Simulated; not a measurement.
Breaking the Si1–H2 bond in SiH (multiplicity 2 held). Energies count from the point at 1.530 Å.


R- and RO- levels are restricted; in cc, def2 and unpolarised 6-31G sets they are followed outwards from rest. Unrestricted levels (U-) break spin symmetry where that is lower. Active spaces are followed from rest. Full CI gives the lowest state of the spin. Levels need not reach the same state.

Cores are frozen in the correlated methods.

Programs: an electronic-structure code. Each number belongs to the level named beside it.

```
level                                      energy at R = 6.118 Å (kcal/mol)
-----------------------------------------  --------------------------------
RO-PBE/cc-pV(T+d)Z                                                   104.00
U-PBE/cc-pV(T+d)Z                                                     71.94
U-r2SCAN/cc-pV(T+d)Z                                                  72.14
RO-wB97X-V/cc-pV(T+d)Z                                               150.68
RO-SCS-MP2/cc-pV(T+d)Z                                                  ___
U-SCS-MP2/cc-pV(T+d)Z                                                   ___
FIC-NEVPT4(SD) on CASSCF(5,5)/cc-pV(T+d)Z                             71.90
FIC-MRCISD on CASSCF(5,5)/cc-pV(T+d)Z                                 71.86
FCI/cc-pV(T+d)Z                                                       71.85
```

Problem. Fill in the missing entries.

Solution. 
- RO-SCS-MP2/cc-pV(T+d)Z, energy at R = 6.118 Å (kcal/mol): 80.29
- U-SCS-MP2/cc-pV(T+d)Z, energy at R = 6.118 Å (kcal/mol): 70.44

Doubts at one or more of the structures used: a restricted determinant that unrestricted orbitals would lower (RO-PBE/cc-pV(T+d)Z, RO-wB97X-V/cc-pV(T+d)Z, RO-SCS-MP2/cc-pV(T+d)Z); a spin-contaminated determinant (U-PBE/cc-pV(T+d)Z, U-r2SCAN/cc-pV(T+d)Z, U-SCS-MP2/cc-pV(T+d)Z).
